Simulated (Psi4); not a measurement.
# RASSCF(7,7)/6-31G(d,p) (density fitting, density fitting for correlation, Cartesian functions, ex level 2, nat orbs yes, 2 states averaged) run of C2H2F (SMILES C=[C]F)

What is the energy change on altering one bond length of C2H2F at RASSCF(7,7)/6-31G** (density fitting, density fitting for correlation, Cartesian functions, ex level 2, nat orbs yes, 2 states averaged)? 

Program for the calculation: Psi4 1.11.

## Step 1: The molecule

C2H2F: 5 atoms, total charge 0, spin state doublet. SMILES: `C=[C]F`. The coordinates come from a PBE0-D4/def2-TZVP relaxation.

Bond lengths: C1–C2 1.309 Å, C2–F3 1.302 Å, C1–H4 1.087 Å, C1–H5 1.080 Å. Angles: C1–C2–F3 130.3°, C2–C1–H4 120.7°, C2–C1–H5 119.9°, H4–C1–H5 119.4°.

## Step 2: A single-point energy at RASSCF(7,7)/6-31G(d,p) (density fitting, density fitting for correlation, Cartesian functions, ex level 2, nat orbs yes, 2 states averaged)

job.py reads:

```python
import psi4

psi4.set_memory(1600000000)
psi4.set_num_threads(1)
psi4.core.set_output_file('run.log', False)

m = psi4.geometry("""
0 2
C      0.488200    -0.200400     0.008400
C     -0.592700     0.393700     0.447100
F     -1.725600     0.629500    -0.148900
H      0.534700    -0.590400    -1.005400
H      1.345200    -0.306200     0.657500
symmetry c1
no_reorient
no_com
""")

psi4.set_options({
    'basis': '6-31G**',
    'reference': 'rohf',
    'restricted_docc': [8],
    'mcscf_type': 'df',
    'mcscf_algorithm': 'ts',
    'mcscf_maxiter': 60,
    'ras1': [2],
    'ras2': [3],
    'ras3': [2],
    'ex_level': 2,
    'num_roots': 2,
    'avg_states': [0, 1],
    'nat_orbs': True,
    'mcscf_r_convergence': 0.0001,
    'mcscf_e_convergence': 1e-06,
})

e = psi4.energy("rasscf")
print(f'total energy {e:.8f} hartree = {e * 27.211386:.5f} eV')
```

Launch:

```
$ python job.py
```

run.log:

```text
[...]
  Running in c1 symmetry.
[...]
  Nuclear repulsion =   60.961139739115154
[...]
  Multiplicity = 2
[...]
  Nalpha       = 12
  Nbeta        = 11
[...]
    Number of basis functions: 55
[...]
   @DF-ROHF iter   1:  -176.16882660328446   -6.73379e-01   4.41210e-03 DIIS
[...]
   @DF-ROHF iter  12:  -176.23259465173692   -3.58114e-12   3.94402e-09 DIIS
[...]
    Orbital Energies [Eh]
    ---------------------
    Doubly Occupied:
       1A    -26.342780     2A    -11.344986     3A    -11.238787
       4A     -1.659691     5A     -1.043356     6A     -0.828721
       7A     -0.715951     8A     -0.713999     9A     -0.666980
      10A     -0.590550    11A     -0.384898
    Singly Occupied:
      12A     -0.162412
[...]
Warning: iopen=0,opentype!=closed. Making iopen=1
[...]
      Warning! Maxstep = 0.52, scaling to 0.50
   @DF-MCSCF  2:   -176.224877326340   -3.1084e-02  5.26e-03  5.99e-06    9    1  TS
[...]
   @DF-MCSCF Final Energy: -176.242720658869075
   ==> Energetics <==
    SCF energy =         -176.232594651736918
    Total MCSCF energy = -176.242720658869075
[...]
 Multipole Moments:
 ------------------------------------------------------------------------------------
     Multipole            Electronic (a.u.)      Nuclear  (a.u.)        Total (a.u.)
 ------------------------------------------------------------------------------------
 L = 1.  Multiply by 2.5417464519 to convert [e a0] to [Debye]
 Dipole X            :         27.6516627          -26.9805648            0.6710979
 Dipole Y            :        -11.5664468           11.2036193           -0.3628275
 Dipole Z            :         -2.2307764            1.9747638           -0.2560126
 Magnitude           :                                                    0.8047103
[...]
```

The script printed:

```text
total energy -176.24272066 hartree = -4795.80870 eV
```

Wall time 6.6 s (1 thread of Intel Xeon at 2.60GHz (Ice Lake), shared host); peak memory 0.19 GiB.

## Step 3: The distorted shape, same level

calc.in reads:

```
memory 1.6 GB

molecule m {
  0 2
  C
  C 1 r2
  F 2 r3 1 a3
  H 1 r4 2 a4 3 d4
  H 1 r5 4 a5 2 d5

  r2 = 1.309106
  r3 = 1.301645
  a3 = 130.34637
  r4 = 1.087222
  a4 = 120.70303
  d4 = 0.00708
  r5 = 1.5124
  a5 = 119.42149
  d5 = -179.99666
  symmetry c1
  no_reorient
  no_com
}

set {
  basis 6-31G**
  reference rohf
  restricted_docc [8]
  mcscf_type df
  mcscf_algorithm ts
  mcscf_maxiter 60
  ras1 [2]
  ras2 [3]
  ras3 [2]
  ex_level 2
  num_roots 2
  avg_states [0, 1]
  nat_orbs true
  mcscf_r_convergence 0.0001
  mcscf_e_convergence 1e-06
}

energy_value, wavefunction = energy('rasscf', return_wfn=True)
```

Launch:

```
$ psi4 calc.in calc.out -n 1
```

calc.out:

```text
[...]
  Running in c1 symmetry.
[...]
  Nuclear repulsion =   59.685033551611461
[...]
  Multiplicity = 2
[...]
  Nalpha       = 12
  Nbeta        = 11
[...]
    Number of basis functions: 55
[...]
   @DF-ROHF iter   1:  -176.09915031196007   -8.12837e-01   4.06382e-03 DIIS
[...]
   @DF-ROHF iter  12:  -176.16270620097470   -9.72022e-12   7.75838e-09 DIIS
[...]
    Orbital Energies [Eh]
    ---------------------
    Doubly Occupied:
       1A    -26.347460     2A    -11.349476     3A    -11.278088
       4A     -1.663709     5A     -1.036863     6A     -0.820781
       7A     -0.718121     8A     -0.711447     9A     -0.666559
      10A     -0.501911    11A     -0.389356
    Singly Occupied:
      12A     -0.164728
[...]
Warning: iopen=0,opentype!=closed. Making iopen=1
[...]
   @DF-MCSCF Final Energy: -176.188233300387481
   ==> Energetics <==
    SCF energy =         -176.162706200974696
    Total MCSCF energy = -176.188233300387481
[...]
 Multipole Moments:
 ------------------------------------------------------------------------------------
     Multipole            Electronic (a.u.)      Nuclear  (a.u.)        Total (a.u.)
 ------------------------------------------------------------------------------------
 L = 1.  Multiply by 2.5417464519 to convert [e a0] to [Debye]
 Dipole X            :         -0.0000086           -0.0000277           -0.0000364
 Dipole Y            :         -1.7286618            1.6710904           -0.0575714
 Dipole Z            :          3.6762678           -4.4004277           -0.7241598
 Magnitude           :                                                    0.7264447
[...]
```

Run time: 9 s. Hardware: 1 thread of Intel Xeon at 2.60GHz (Ice Lake), shared host; peak memory 0.19 GiB.

## Step 4: What came out

At RASSCF(7,7)/6-31G** (density fitting, density fitting for correlation, Cartesian functions, ex level 2, nat orbs yes, 2 states averaged):

| quantity | value |
| --- | --- |
| first shape: average energy of the states | -176.24272 Eh |
| first shape: dipole moment (correlated density) | 2.05 D |
| first shape: lowest excitation energy within this active space | 2.95 eV |
| distorted shape: average energy of the states | -176.18823 Eh |
| distorted shape: dipole moment (correlated density) | 1.85 D |
| distorted shape: lowest excitation energy within this active space | 2.88 eV |
| energy change with the C1–H5 bond stretched from 1.080 to 1.512 Å | 1.483 eV |

With the C1–H5 bond stretched from 1.080 to 1.512 Å the energy rises by 1.48 eV (34 kcal/mol). The first shape isn't relaxed at this level, so the change isn't measured from a minimum.
